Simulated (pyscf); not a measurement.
# Routes from H₂O + HO–SiH•–F

Candidate steps break at most two bonds and form at most two. Each was searched with GFN2-xTB (tblite) first. PySCF, gas phase, ωB97X-D3(BJ)/def2-SVP geometries. Energies: ωB97M-D3(BJ)/def2-TZVP, kJ/mol, from the separated reactants, doublet surface; ΔG‡ with ideal gas, 1 atm, RRHO with modes under 100 cm⁻¹ raised to 100, one conformer, R ln 2 for chiral ones without a mode under 150 cm⁻¹.

```tsv
products	type	ΔE‡	ΔE	ΔG‡ 298 K	ΔG‡ 900 K	ν‡ (cm⁻¹)
HO–SiH(OH)–F + H•	substitution at O	67.9	-73.2	94.4	179.3	1863i
HO–SiH•–OH + HF	four-centre exchange	87.8	+43.0	130.9	226.2	689i
```

Row 1: On the reactant side the descent ends in a bound adduct, 34.5 kJ/mol under the separated species and 116.4 kJ/mol under the saddle at ωB97X-D3(BJ)/def2-TZVP. Row 2: On the reactant side the descent ends in a complex (not fully relaxed), 32.4 kJ/mol under the separated species and 122.2 kJ/mol under the saddle at ωB97X-D3(BJ)/def2-TZVP. On the product side the descent ends in a complex, 26.5 kJ/mol under the separated species and 75.3 kJ/mol under the saddle at ωB97X-D3(BJ)/def2-TZVP. 

Plain bond fissions and candidates not yet searched are not listed, and one of them may be faster. Each barrier is that of the saddle found; lower ones may exist.
